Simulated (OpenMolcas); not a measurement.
# BH2O (SMILES [BH]O), step by step

Aim: a series of 13 runs (ROHF/cc-pVDZ, CASSCF(11,10)/cc-pVDZ, SC-NEVPT2(11,10)/cc-pVDZ, MC-PDFT[ftrevPBE](10,10)/cc-pVDZ, RASPT2(11,10)/cc-pVDZ, MC-PDFT[trevPBE](11,10)/cc-pVDZ, MC-PDFT[tOPBE](11,10)/cc-pVDZ, DMRG(11,10)/cc-pVDZ, and more) of BH2O. 

The calculation is run with OpenMolcas 26.06.

### 1 Starting point

BH2O: 4 atoms, total charge 0, spin state doublet. As SMILES, `[BH]O`. The coordinates come from a PBE0-D4/def2-TZVP relaxation.

Bond lengths: B1–O2 1.333 Å, B1–H3 1.201 Å, O2–H4 0.961 Å. Angles: B1–O2–H4 114.6°, O2–B1–H3 121.0°.

### 2 The energy at ROHF/cc-pVDZ (run 1)

File mol.xyz:

```xyz
4

B     -0.006100    -0.485500     0.388300
O      0.119700     0.544500    -0.448600
H     -1.064200    -1.032400     0.540300
H      1.006100     0.913200    -0.500300
```

File step1.input:

```
&GATEWAY
  Coord=mol.xyz
  Basis=cc-pVDZ
  Group=NoSym

&SEWARD

&SCF
  UHF
  Spin=2
  PrOrbitals=1 2

&RASSCF
  FileOrb=$Project.UnaOrb
  Spin=2
  Nactel=1 0 0
  Inactive=7
  Ras2=1
  OutOrbitals=Canonical
  OrbListing=NoCore
```

The run is started by

```sh
export MOLCAS_MEM=1860
pymolcas step1.input > step1.log
```

The log of the run, cut to the lines that bear on the results:

```text
--- Start Module: gateway ---
[...]
--- Stop Module: gateway /rc=_RC_ALL_IS_WELL_ ---
[...]
      Basis functions           38
[...]
--- Start Module: scf ---
[...]
       Convergence after  12 Iterations
[...]
::    Total SCF energy                               -100.6942377013
[...]
      Total spin, S                                     0.5016819743
[...]
--- Stop Module: scf /rc=_RC_ALL_IS_WELL_ ---
[...]
--- Start Module: rasscf ---
[...]
      Number of active orbitals                  1
[...]
      Spin quantum number                      0.5
[...]
      Active orbitals                            1
[...]
      Number of CSFs                             1
[...]
      Number of root(s) required                 1
[...]
      Convergence after  7 iterations
[...]
      printout of CI-coefficients larger than  0.05 for root  1
      energy=    -100.692983
      conf/sym  1     Coeff  Weight
             1  u   1.00000 1.00000
      Natural orbitals and occupation numbers for root  1
      sym 1:   1.000000
      ************************************************************************************************************************
      *                                                    Final results                                                     *
[...]
::    RASSCF root number  1 Total energy:   -100.69298319
[...]
      Total electronic charge=   15.000000
      Total            charge=   -0.000000
[...]
      Dipole Moment (debye):
      Origin of the operator (angstrom)=    0.0616    0.1118   -0.0986
                   X=  1.3299E+00               Y=  6.4253E-01               Z= -1.5338E-01           Total=  1.4849E+00
      Quadrupole Moment (debye*angstrom):
[...]
--- Stop Module: rasscf /rc=_RC_ALL_IS_WELL_ ---
[...]
```

It took 6.6 s on 1 thread of AMD EPYC 7R43 (Zen 3), shared host; peak memory 0.37 GiB.

### 3 The vertical excitations at CASSCF(11,10)/cc-pVDZ (4 states averaged) (run 2)

mol.xyz is that of step 2.

File step2.inp:

```
>>> EXPORT MOLCAS_PRINT=2

&GATEWAY
 Coord
 mol.xyz
 Basis
 cc-pVDZ
 Group
 NoSym

&SEWARD

&RASSCF
 FileOrb
 $CurrDir/step1.RasOrb
 Spin
 2
 Nactel
 11 0 0
 Inactive
 2
 Ras2
 10
 CIRoot
 4 4 1
 OrbListing
 NoCore
 OrbAppear
 Compact
```

The run is started by

```sh
export MOLCAS_MEM=1860
pymolcas step2.inp > step2.log
```

The log of the run, cut to the lines that bear on the results:

```text
--- Start Module: gateway ---
[...]
--- Stop Module: gateway /rc=_RC_ALL_IS_WELL_ ---
--- Start Module: seward ---
[...]
      Basis functions           38
[...]
--- Start Module: rasscf ---
[...]
      Number of active orbitals                 10
[...]
      Spin quantum number                      0.5
[...]
      Active orbitals                           10
[...]
      Number of CSFs                         27720
[...]
      Number of root(s) required                 4
[...]
      Convergence after 32 iterations
[...]
      printout of CI-coefficients larger than  0.05 for root  1
      energy=    -100.769926
      conf/sym  1111111111     Coeff  Weight
             1  22222u0000   0.96151 0.92450
             3  2222200u00  -0.13683 0.01872
            56  22u2220000   0.09533 0.00909
           132  22220u2000   0.06944 0.00482
           628  20222u0020   0.05114 0.00262
[...]
      Natural orbitals and occupation numbers for root  1
      sym 1:   1.995951   1.978516   1.977841   1.993009   1.972379   1.001131   0.033791   0.006700   0.021727   0.018955
      Natural orbitals and occupation numbers for root  2
      sym 1:   1.994567   1.978326   1.958971   1.986169   1.985973   0.050519   1.005668   0.012013   0.021390   0.006403
      Natural orbitals and occupation numbers for root  3
      sym 1:   1.996336   1.977795   1.942196   1.989379   1.943240   0.061731   0.060677   0.996714   0.024957   0.006975
      Natural orbitals and occupation numbers for root  4
      sym 1:   1.995945   1.982324   1.969607   1.993262   1.019412   1.882696   0.111298   0.020165   0.016361   0.008929
      ************************************************************************************************************************
      *                                                    Final results                                                     *
[...]
::    RASSCF root number  1 Total energy:   -100.76992641
::    RASSCF root number  2 Total energy:   -100.65206049
::    RASSCF root number  3 Total energy:   -100.55476358
::    RASSCF root number  4 Total energy:   -100.47728246
[...]
      Total electronic charge=   15.000000
      Total            charge=   -0.000000
[...]
      Dipole Moment (debye):
      Origin of the operator (angstrom)=    0.0616    0.1118   -0.0986
                   X=  8.9523E-03               Y=  4.1361E+00               Z= -3.5075E+00           Total=  5.4231E+00
      Quadrupole Moment (debye*angstrom):
[...]
```

Run time: 93 s. Hardware: 1 thread of AMD EPYC 7R43 (Zen 3), shared host; peak memory 0.37 GiB.

The roots found:

```
excited state  energy (eV)
            1        3.207
            2        5.855
            3        7.963
```

Runs 3 to 10 aren't shown in full; the table further down has their settings and results.

### 4 The vertical excitations at CASPT2[IPEA 0.15](11,10)/cc-pVDZ (ipea shift 0.15 Eh, pt2 variant SS, 4 states averaged) (run 11)

mol.xyz is that of step 3.

File step11.input:

```
* BH2O CASPT2
>>> EXPORT MOLCAS_PRINT=2

&GATEWAY
  COORD=mol.xyz
  BASIS=cc-pVDZ
  GROUP=NoSym

&SEWARD

&RASSCF
  FILEORB=$CurrDir/step2.RasOrb
  SPIN=2
  NACTEL=11 0 0
  INACTIVE=2
  RAS2=10
  CIROOT=4 4 1
  ORBLISTING=NoCore
  ORBAPPEAR=Compact

&CASPT2
  MULTISTATE=all
  NOMULTISTATE
  IPEA=0.15
  IMAGINARY=0.1

&RASSI
  NROFJOBIPHS=1 all
  IPHNAMES
  JOBMIX
  EJOB
```

The run is started by

```sh
export MOLCAS_MEM=1860
pymolcas step11.input > step11.log
```

The log of the run:

```text
--- Start Module: gateway ---

                                              &GATEWAY

                       available to each process: 1.9 GB of memory, 1 thread

++    Symmetry information:
      ---------------------

                    Character Table for C1

                             E
                    a        1  x, y, xy, Rz, z, xz, Ry, yz, Rx, I
--

++    Basis set information:
      ----------------------

      Basis set label: B.CC-PVDZ.........

      Electronic valence basis set:
      ------------------
      Associated Effective Charge   5.000000 au
      Associated Actual Charge      5.000000 au
      Nuclear Model: Point charge

      Shell  nPrim  nBasis  Cartesian Spherical Contaminant
         s       9       3        X
         p       4       2        X
         d       1       1                 X

      Basis set label: O.CC-PVDZ.........

      Electronic valence basis set:
      ------------------
      Associated Effective Charge   8.000000 au
      Associated Actual Charge      8.000000 au
      Nuclear Model: Point charge

      Shell  nPrim  nBasis  Cartesian Spherical Contaminant
         s       9       3        X
         p       4       2        X
         d       1       1                 X

      Basis set label: H.CC-PVDZ.........

      Electronic valence basis set:
      ------------------
      Associated Effective Charge   1.000000 au
      Associated Actual Charge      1.000000 au
      Nuclear Model: Point charge

      Shell  nPrim  nBasis  Cartesian Spherical Contaminant
         s       4       2        X
         p       1       1        X
--

++    Molecular structure info:
      -------------------------

                    ************************************************
                    **** Cartesian Coordinates / bohr, angstrom ****
                    ************************************************

     Center  Label                x              y              z                     x              y              z
        1      B1              -0.011527      -0.917462       0.733781             -0.006100      -0.485500       0.388300
        2      O2               0.226200       1.028956      -0.847731              0.119700       0.544500      -0.448600
        3      H3              -2.011047      -1.950953       1.021019             -1.064200      -1.032400       0.540300
        4      H4               1.901253       1.725698      -0.945430              1.006100       0.913200      -0.500300

                    ***************************************
                    *    InterNuclear Distances / bohr    *
                    ***************************************

               1 B1            2 O2            3 H3            4 H4
    1 B1       0.000000
    2 O2       2.519174        0.000000
    3 H3       2.269072        4.168616        0.000000
    4 H4       3.669438        1.816810        5.717585        0.000000

                    *******************************************
                    *    InterNuclear Distances / angstrom    *
                    *******************************************

               1 B1            2 O2            3 H3            4 H4
    1 B1       0.000000
    2 O2       1.333089        0.000000
    3 H3       1.200741        2.205937        0.000000
    4 H4       1.941783        0.961414        3.025616        0.000000

                    **************************************
                    *    Valence Bond Angles / degree    *
                    **************************************
                          Atom centers                 Phi
                      2 O2       1 B1       3 H3       120.97
                      1 B1       2 O2       4 H4       114.65

           ***************************************************************
           *              Valence Dihedral Angles / degree               *
           ***************************************************************
                    Atom centers                       Phi1     Phi2     Theta
           3 H3       1 B1       2 O2       4 H4        120.97   114.65  -179.99
--

            Nuclear Potential Energy             25.94169642 au

--- Stop Module: gateway /rc=_RC_ALL_IS_WELL_ ---

--- Start Module: seward ---

                                              &SEWARD

                       available to each process: 1.9 GB of memory, 1 thread

               SEWARD will generate:
                  Multipole Moment integrals up to order  2
                  Kinetic Energy integrals
                  Nuclear Attraction integrals (point charge)
                  One-Electron Hamiltonian integrals
                  Velocity integrals
                  Orbital angular momentum around (  0.1165   0.2112  -0.1862 )
                  Velocity quadrupole around (  0.1165   0.2112  -0.1862 )
                  Two-Electron Repulsion integrals

                   Integrals are discarded if absolute value <: 1.00E-14
                   Integral cutoff threshold is set to       <: 1.00E-16

            Nuclear Potential Energy             25.94169642 au

      Basis set specifications :
      Symmetry species         a
      Basis functions           38

--- Stop Module: seward /rc=_RC_ALL_IS_WELL_ ---

--- Start Module: rasscf ---

                                              &RASSCF

                       available to each process: 1.9 GB of memory, 1 thread

      Header of the ONEINT file:
      --------------------------

      OrdInt status: non-squared

[... 49 lines left out ...]
      weights                                0.250 0.250 0.250 0.250
[... 38 lines left out ...]
      Convergence after  6 iterations
[... 10 lines left out ...]
      printout of CI-coefficients larger than  0.05 for root  1
[... 1 line left out ...]
      conf/sym  1111111111     Coeff  Weight
[... 7 lines left out ...]
      energy=    -100.652060
[... 8 lines left out ...]
      printout of CI-coefficients larger than  0.05 for root  3
[... 1 line left out ...]
      conf/sym  1111111111     Coeff  Weight
[... 7 lines left out ...]
      energy=    -100.477283
[... 9 lines left out ...]
      Natural orbitals and occupation numbers for root  1
[... 5 lines left out ...]
      Natural orbitals and occupation numbers for root  3
[... 6 lines left out ...]
      *                                                    Final results                                                     *
[... 6 lines left out ...]
      RASSCF energy for state  4                   -100.47728321
[... 12 lines left out ...]
::    RASSCF root number  1 Total energy:   -100.76992610
[... 1 line left out ...]
::    RASSCF root number  3 Total energy:   -100.55476359
[... 41 lines left out ...]
      Von Neumann Entropy (Root   1) =  0.82038
[... 61 lines left out ...]
      Von Neumann Entropy (Root   2) =  0.84243
[... 61 lines left out ...]
      Von Neumann Entropy (Root   3) =  1.02363
[... 61 lines left out ...]
      Von Neumann Entropy (Root   4) =  1.01024
[... 62 lines left out ...]
      Natural orbitals for root   1 are written to the RASORB.1 file
[... 1 line left out ...]
      Natural orbitals for root   3 are written to the RASORB.3 file
[... 1 line left out ...]
      Spin density orbitals for root   1 are written to the SPDORB.1 file
[... 1 line left out ...]
      Spin density orbitals for root   3 are written to the SPDORB.3 file
[... 54 lines left out ...]
      Imaginary shift                            0.10
[... 43 lines left out ...]
  FINAL CASPT2 RESULT:
[... 5 lines left out ...]
      Total energy:            -100.9497274853
[... 30 lines left out ...]
 Compute H0 matrices for state    2
[... 27 lines left out ...]
      Reference energy:        -100.6520600269
[... 5 lines left out ...]
      Reference weight:           0.94143
[... 55 lines left out ...]
  FINAL CASPT2 RESULT:
[... 5 lines left out ...]
      Total energy:            -100.7441900380
[... 31 lines left out ...]
 Compute H0 matrices for state    4
[... 27 lines left out ...]
      Reference energy:        -100.4772832149
[... 5 lines left out ...]
      Reference weight:           0.94679
[... 21 lines left out ...]
::    CASPT2 Root  2     Total energy:   -100.84680272
[... 1 line left out ...]
::    CASPT2 Root  4     Total energy:   -100.65529627
[... 24 lines left out ...]
  STATE IRREP:                1
  SPIN MULTIPLICITY:          2
  ACTIVE ELECTRONS:          11
  MAX RAS1 HOLES:             0
  MAX RAS3 ELECTRONS:         0
  NR OF CONFIG:           27720
 ###############################################################################
 ###    WARNING: EJOB used when HEFF is available, possible                  ###
 ###    extra interaction between states is ignored!                         ###
 ###############################################################################

   The following data are common to all the states:
   ------------------------------------------------
   (note: frozen counts as inactive, deleted as secondary)

      Nr of irreps: 1

                 Total     No./Irrep
      Irrep                  1
                             a

      INACTIVE       2       2
      ACTIVE        10      10
      SECONDARY     26      26
      BASIS         38      38

      RAS1           0       0
      RAS2          10      10
      RAS3           0       0

        MATRIX ELEMENTS WILL BE COMPUTED FOR THE FOLLOWING ONE-ELECTRON OPERATORS, UNLESS ZERO BY SYMMETRY.
   (Herm=Hermitian, Anti=Antihermitian, Sing=Singlet operator, Trip=Triplet operator)
     MLTPL  0   1 (HERMSING)     MLTPL  1   1 (HERMSING)     MLTPL  1   2 (HERMSING)
     MLTPL  1   3 (HERMSING)     MLTPL  2   1 (HERMSING)     MLTPL  2   2 (HERMSING)
     MLTPL  2   3 (HERMSING)     MLTPL  2   4 (HERMSING)     MLTPL  2   5 (HERMSING)
     MLTPL  2   6 (HERMSING)     VELOCITY   1 (ANTISING)     VELOCITY   2 (ANTISING)
     VELOCITY   3 (ANTISING)     ANGMOM     1 (ANTISING)     ANGMOM     2 (ANTISING)
     ANGMOM     3 (ANTISING)     MLTPV  2   1 (ANTISING)     MLTPV  2   2 (ANTISING)
     MLTPV  2   3 (ANTISING)     MLTPV  2   4 (ANTISING)     MLTPV  2   5 (ANTISING)
     MLTPV  2   6 (ANTISING)

       EIGENSTATES OF A SPIN-FREE HAMILTONIAN WILL BE COMPUTED BASED ON:

  a Hamiltonian matrix assumed to be diagonal with energies read from the wavefunction file(s).

  Nr of states:                    4

   State:        1   2   3   4
  JobIph:        1   1   1   1
 Root nr:        1   2   3   4

  HAMILTONIAN MATRIX FOR THE ORIGINAL STATES:

  Diagonal, with energies
   -100.94972749   -100.84680272   -100.74419004   -100.65529627

      OVERLAP MATRIX FOR THE ORIGINAL STATES:

  Diagonal, with elements
      1.00000000      1.00000000      1.00000000      1.00000000

::    RASSI State    1     Total energy:    -100.94972748532662
::    RASSI State    2     Total energy:    -100.84680272336703
::    RASSI State    3     Total energy:    -100.74419003800185
::    RASSI State    4     Total energy:    -100.65529627066921

      ****************************************************************************************************
      *                                         Spin-free section                                        *
      *                 Note: index according to input order, order according to energy.                 *
      ****************************************************************************************************

  SPIN-FREE ENERGIES:
  (Shifted by EMIN (a.u.) =       -100.9497274853)

 SF State       Relative EMIN(au)   Rel lowest level(eV)    D:o, cm**(-1)

     1             0.0000000000        0.0000000000              0.0000
     2             0.1029247620        2.8007254520          22589.3742
     3             0.2055374473        5.5929588672          45110.2555
     4             0.2944312147        8.0118815049          64620.1823

++ Dipole transition strengths (spin-free states):
   -----------------------------------------------
     for osc. strength at least  1.00000000E-05

      From   To        Osc. strength     Einstein coefficients Ax, Ay, Az (sec-1)    Total A (sec-1)
     -----------------------------------------------------------------------------------------------
         1    2       1.27681950E-02  2.09057205E+05  1.73192873E+06  2.40491809E+06  4.34590402E+06
         1    3       3.06667384E-03  3.81046429E+06  3.46338947E+05  5.75563799E+03  4.16255887E+06
         1    4       6.15994021E-03  8.17476857E+05  6.83793449E+06  9.50213106E+06  1.71575424E+07
         2    3       3.54843230E-03  5.76603037E+04  4.78775073E+05  6.64029653E+05  1.20046503E+06
         2    4       3.39581100E-03  1.06472279E+06  2.08865782E+06  8.48104615E+05  4.00148523E+06
         3    4       2.63928573E-04  3.21958964E+03  2.66227365E+04  3.71677200E+04  6.70100461E+04
     -----------------------------------------------------------------------------------------------
--

++ Velocity transition strengths (spin-free states):
   -------------------------------------------------
     for osc. strength at least  1.00000000E-05

      From   To        Osc. strength     Einstein coefficients Ax, Ay, Az (sec-1)    Total A (sec-1)
     -----------------------------------------------------------------------------------------------
         1    2       4.03218743E-03  6.60255614E+04  5.47090137E+05  7.59317885E+05  1.37243358E+06
         1    3       7.59361345E-03  7.24557217E+06  7.39712662E+05  2.32192899E+06  1.03072138E+07
         1    4       3.23757746E-03  4.28457557E+05  3.59327307E+06  4.99603102E+06  9.01776164E+06
         2    3       1.70781697E-02  2.78024523E+05  2.30137073E+06  3.19829580E+06  5.77769105E+06
         2    4       5.32362739E-03  5.82616277E+06  4.20811163E+05  2.61715266E+04  6.27314546E+06
         3    4       6.40081618E-04  7.86572822E+03  6.45763675E+04  9.00711868E+04  1.62513283E+05
     -----------------------------------------------------------------------------------------------
--

++ Length and velocity gauge comparison (spin-free states):
   --------------------------------------------------------

 --------------------------------------------------
 A comparison between the dipole oscillator strengths in
 length and velocity gauge will be performed

     All dipole oscillator differences above the tolerance of   1.00000000E-01  will be printed

 Due to basis set deficiency these oscillator may be problematic

 The tolerance is defined as ABS(1-O_l/O_v)
 O_l : dipole oscillator strength in length gauge
 O_p : dipole oscillator strength in velocity gauge
 --------------------------------------------------

  Problematic transitions have been found

      From   To       Difference (%) Osc. st. (len.) Osc. st. (vel.)
     ---------------------------------------------------------------
         1    2           216.656782  1.27681950E-02  4.03218743E-03
         1    3            59.615091  3.06667384E-03  7.59361345E-03
         1    4            90.263871  6.15994021E-03  3.23757746E-03
         2    3            79.222409  3.54843230E-03  1.70781697E-02
         2    4            36.212459  3.39581100E-03  5.32362739E-03
         3    4            58.766419  2.63928573E-04  6.40081618E-04
     ---------------------------------------------------------------

 Number of problematic transitions =                     6

--

 Electric-dipole - electric-octupole not included
 Electric-dipole - magnetic-quadrupole not included

      ****************************************************************************************************
      *                                    Special properties section                                    *
      ****************************************************************************************************

--- Stop Module: rassi /rc=_RC_ALL_IS_WELL_ ---

.##################.
.# Happy landing! #.
.##################.

    Timing: Wall=25.64 User=23.43 System=2.10
```

It took 26 s on 1 thread of AMD EPYC 7R43 (Zen 3), shared host; peak memory 0.37 GiB.

The roots found:

```
excited state  energy (eV)  strength
            1        2.801    0.0128
            2        5.593    0.0031
            3        8.012    0.0062
```

Run 12 isn't shown in full; the table further down has it.

(Part 1 of 2 ends here.)
